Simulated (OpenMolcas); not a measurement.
# C3H8S (2-propanethiol): a chain of runs

We compute the energy (singlet C3H8S, HF/ANO-S-MB), then the energy (singlet C3H8S, CASSCF(8,8)/ANO-S-VDZP), then the energy (singlet C3H8S, CASPT2(8,8)/ANO-S-VDZP), then a single-point energy (doublet C3H8S+, CASPT2(7,8)/ANO-S-VDZP) of C3H8S. 

The calculation is run with OpenMolcas 26.06.

## Step 1: The structure to begin with

C3H8S has 12 atoms, charge 0, and is taken as a singlet. As SMILES, `CC(C)S`. The coordinates come from a PBE0-D4/def2-TZVP relaxation. This is one conformer, not always the lowest.

Bond lengths: C1–C2 1.518 Å, C2–C3 1.518 Å, C2–S4 1.822 Å, C1–H5 1.090 Å, C1–H6 1.094 Å, C1–H7 1.094 Å, C2–H8 1.095 Å, C3–H9 1.095 Å, C3–H10 1.094 Å, C3–H11 1.090 Å, S4–H12 1.344 Å. Some angles: C1–C2–C3 112.3°, C1–C2–S4 111.9°, C3–C2–S4 111.9°, C1–C2–H8 109.0°, C3–C2–H8 109.0°, S4–C2–H8 102.2°, C2–C1–H5 111.4°, C2–C1–H6 110.6°, C2–C1–H7 110.4°, C2–C3–H9 110.4°.

## Step 2: A single-point energy at HF/ANO-S-MB (run 1)

File step1.input:

```
>>> EXPORT MOLCAS_PRINT=2

&GATEWAY
 Coord
 12
 bohr
 C     -1.35720130     1.70698961    -1.21981821
 C      0.43312523    -0.49435235    -0.80143285
 C      1.88859229    -0.26286090     1.65880159
 S     -1.17862218    -3.52622895    -1.05881355
 H     -2.35497670     1.53200097    -3.01411317
 H     -2.76674802     1.79316112     0.28931707
 H     -0.31728502     3.49467052    -1.21377109
 H      1.77615358    -0.57920106    -2.37406293
 H      2.96535823     1.50271021     1.69754098
 H      0.59375195    -0.24623131     3.26960414
 H      3.19552688    -1.83624688     1.90824544
 H     -2.73197706    -3.18891284     0.92256429
 Basis = ANO-S-MB
 Group = NoSym

&SEWARD

&SCF
 PrOrbitals = 1 1
```

On the command line:

```sh
$ export MOLCAS_MEM=1860
$ pymolcas step1.input > step1.log
```

The log of the run (excerpt; [...] marks lines left out):

```text
--- Start Module: gateway ---
[...]
--- Stop Module: gateway /rc=_RC_ALL_IS_WELL_ ---
--- Start Module: seward ---
[...]
      Basis functions           32
--- Stop Module: seward /rc=_RC_ALL_IS_WELL_ ---
[...]
--- Start Module: scf ---
[...]
       Convergence after   9 Iterations
[...]
::    Total SCF energy                               -515.4503277674
[...]
      Total spin, S                                     0.0000000000
[...]
      Total electronic charge=   42.000000
      Total            charge=   -0.000000
[...]
      Dipole Moment (debye):
      Origin of the operator (angstrom)=   -0.1792   -0.6880   -0.2555
                   X=  2.1024E-03               Y=  1.1942E+00               Z=  8.1458E-01           Total=  1.4456E+00
      Quadrupole Moment (debye*angstrom):
[...]
--- Stop Module: scf /rc=_RC_ALL_IS_WELL_ ---
[...]
```

Run time: 2.4 s. Hardware: 1 thread of Arm Neoverse V1, shared host; peak memory 0.37 GiB.

## Step 3: The energy at CASSCF(8,8)/ANO-S-VDZP (RICD fitting) (run 2)

File step2.inp:

```
&gateway
  coord
  12
  bohr
  C     -1.35720130     1.70698961    -1.21981821
  C      0.43312523    -0.49435235    -0.80143285
  C      1.88859229    -0.26286090     1.65880159
  S     -1.17862218    -3.52622895    -1.05881355
  H     -2.35497670     1.53200097    -3.01411317
  H     -2.76674802     1.79316112     0.28931707
  H     -0.31728502     3.49467052    -1.21377109
  H      1.77615358    -0.57920106    -2.37406293
  H      2.96535823     1.50271021     1.69754098
  H      0.59375195    -0.24623131     3.26960414
  H      3.19552688    -1.83624688     1.90824544
  H     -2.73197706    -3.18891284     0.92256429
  basis=ANO-S-MB
  group=NoSym

&seward

&rasscf
  fileorb=$CurrDir/step1.ScfOrb
  spin=1
  nactel=8 0 0
  inactive=17
  ras2=8
  orblisting=Nothing
>>> COPY $Project.RunFile RUNFIL1
>>> COPY $Project.RasOrb INPORB

&gateway
  coord
  12
  bohr
  C     -1.35720130     1.70698961    -1.21981821
  C      0.43312523    -0.49435235    -0.80143285
  C      1.88859229    -0.26286090     1.65880159
  S     -1.17862218    -3.52622895    -1.05881355
  H     -2.35497670     1.53200097    -3.01411317
  H     -2.76674802     1.79316112     0.28931707
  H     -0.31728502     3.49467052    -1.21377109
  H      1.77615358    -0.57920106    -2.37406293
  H      2.96535823     1.50271021     1.69754098
  H      0.59375195    -0.24623131     3.26960414
  H      3.19552688    -1.83624688     1.90824544
  H     -2.73197706    -3.18891284     0.92256429
  basis=ANO-S-VDZP
  group=NoSym
  ricd

&seward
>>> COPY $Project.RunFile RUNFIL2

&expbas

&rasscf
  fileorb=$Project.ExpOrb
  spin=1
  nactel=8 0 0
  inactive=17
  ras2=8
  orblisting=Nothing
  orbappear=Compact
```

On the command line:

```sh
$ export MOLCAS_MEM=1860
$ pymolcas step2.inp > step2.log
```

The log of the run (excerpt; [...] marks lines left out):

```text
--- Start Module: gateway ---
[...]
--- Stop Module: gateway /rc=_RC_ALL_IS_WELL_ ---
[...]
      Basis functions           32
[...]
      Number of active orbitals                  8
[...]
      Spin quantum number                      0.0
[...]
      Active orbitals                            8
[...]
      Number of CSFs                          1764
[...]
      Number of root(s) required                 1
[...]
      Convergence after 27 iterations
[...]
      printout of CI-coefficients larger than  0.05 for root  1
      energy=    -515.516602
      conf/sym  11111111     Coeff  Weight
             1  22220000  -0.97601 0.95260
            23  22200020   0.05143 0.00265
            56  u22d00ud   0.06827 0.00466
            60  22020200   0.08412 0.00708
            70  2ud20200  -0.05692 0.00324
            88  20222000   0.09587 0.00919
[...]
      Natural orbitals and occupation numbers for root  1
      sym 1:   1.979698   1.965686   1.974182   1.983832   0.032544   0.027186   0.018555   0.018317
      ************************************************************************************************************************
      *                                                    Final results                                                     *
[...]
::    RASSCF root number  1 Total energy:   -515.51660191
[...]
      Basis functions          100
[...]
--- Start Module: expbas ---
[...]
--- Stop Module: expbas /rc=_RC_ALL_IS_WELL_ ---
--- Start Module: rasscf ---
[...]
      Convergence after 16 iterations
[...]
      Natural orbitals and occupation numbers for root  1
      sym 1:   1.980501   1.973152   1.979437   1.983196   0.026085   0.021731   0.017993   0.017904
      ************************************************************************************************************************
      *                                                    Final results                                                     *
[...]
::    RASSCF root number  1 Total energy:   -515.90120522
[...]
      Total electronic charge=   42.000000
      Total            charge=   -0.000000
[...]
      Dipole Moment (debye):
      Origin of the operator (angstrom)=   -0.1792   -0.6880   -0.2555
                   X=  3.6444E-01               Y=  1.6311E+00               Z=  7.0484E-01           Total=  1.8138E+00
      Quadrupole Moment (debye*angstrom):
[...]
--- Stop Module: rasscf /rc=_RC_ALL_IS_WELL_ ---
[...]
```

Wall time 13 s (1 thread of Arm Neoverse V1, shared host); peak memory 0.37 GiB.

Run 3 isn't shown in full; the table further down has it.

## Step 4: The doublet cation: the energy at CASPT2(7,8)/ANO-S-VDZP (RICD fitting, ipea shift 0.25 Eh, pt2 variant SS) (run 4)

File step4.inp:

```
* C3H8S CASPT2
&GATEWAY
Coord
12
angstrom
C       -0.718200       0.903300      -0.645500
C        0.229200      -0.261600      -0.424100
C        0.999400      -0.139100       0.877800
S       -0.623700      -1.866000      -0.560300
H       -1.246200       0.810700      -1.595000
H       -1.464100       0.948900       0.153100
H       -0.167900       1.849300      -0.642300
H        0.939900      -0.306500      -1.256300
H        1.569200       0.795200       0.898300
H        0.314200      -0.130300       1.730200
H        1.691000      -0.971700       1.009800
H       -1.445700      -1.687500       0.488200
Basis=ANO-S-VDZP
Group=NoSym
RICD
&SEWARD
&RASSCF
FileOrb=$CurrDir/step2.RasOrb
Spin=2
Nactel=7 0 0
Inactive=17
Ras2=8
OrbListing=Nothing
OrbAppear=Compact
&CASPT2
Imaginary=0.2
```

On the command line:

```sh
$ export MOLCAS_MEM=1860
$ pymolcas step4.inp > step4.log
```

The log of the run (excerpt; [...] marks lines left out):

```text
--- Start Module: gateway ---
[...]
--- Stop Module: gateway /rc=_RC_ALL_IS_WELL_ ---
[...]
      Basis functions          100
[...]
--- Start Module: rasscf ---
[...]
      Number of active orbitals                  8
[...]
      Spin quantum number                      0.5
[...]
      Active orbitals                            8
[...]
      Number of CSFs                          2352
[...]
      Number of root(s) required                 1
[...]
      Convergence after 61 iterations
[...]
      printout of CI-coefficients larger than  0.05 for root  1
      energy=    -515.590403
      conf/sym  11111111     Coeff  Weight
             2  22u20000   0.98186 0.96404
           293  20u22000   0.08680 0.00753
      Natural orbitals and occupation numbers for root  1
      sym 1:   1.976435   1.972074   1.001275   1.981493   0.027817   0.004860   0.018026   0.018021
      ************************************************************************************************************************
      *                                                    Final results                                                     *
[...]
::    RASSCF root number  1 Total energy:   -515.59040331
[...]
      Total electronic charge=   41.000000
      Total            charge=    1.000000
[...]
      Dipole Moment (debye):
      Origin of the operator (angstrom)=   -0.1792   -0.6880   -0.2555
                   X= -9.2277E-01               Y= -1.1900E+00               Z=  2.2587E-01           Total=  1.5227E+00
      Center of Charge (angstrom)
[...]
--- Stop Module: rasscf /rc=_RC_ALL_IS_WELL_ ---
[...]
--- Start Module: caspt2 ---
[...]
      E2 (Variational):          -0.4807972035
      Total energy:            -516.0712005126
[...]
      Reference weight:           0.85066
[...]
::    CASPT2 Root  1     Total energy:   -516.07120051
[...]
--- Stop Module: caspt2 /rc=_RC_ALL_IS_WELL_ ---
[...]
```

It took 29 s on 1 thread of Arm Neoverse V1, shared host; peak memory 0.082 GiB.

## Step 5: The series

```csv
run,level,integral approximation,active rule,partner,energy (Eh),dipole moment (D) of the reference,wall time
1,HF/ANO-S-MB,none,–,base,-515.450328,1.45,2.4 s
2,"CASSCF(8,8)/ANO-S-VDZP (RICD fitting)",RICD,frontier window,base,-515.901205,1.81,13 s
3,"CASPT2(8,8)/ANO-S-VDZP (RICD fitting, ipea shift 0.25 Eh, pt2 variant SS)",RICD,frontier window,base,-516.402839,1.81,9.9 s
4,"CASPT2(7,8)/ANO-S-VDZP (RICD fitting, ipea shift 0.25 Eh, pt2 variant SS)",RICD,frontier window,cation,-516.071201,–,29 s
```

## Step 6: Outcome

```
                                          quantity          value
                      doublet cation: total energy  -516.07120 Eh
vertical ionisation energy (to the doublet cation)       9.024 eV
```

In words: The vertical ionisation energy comes to 9.02 eV (208 kcal/mol). In run 1 the basis is minimal, so the values are rough. All runs together took 54 s, the longest 29 s.
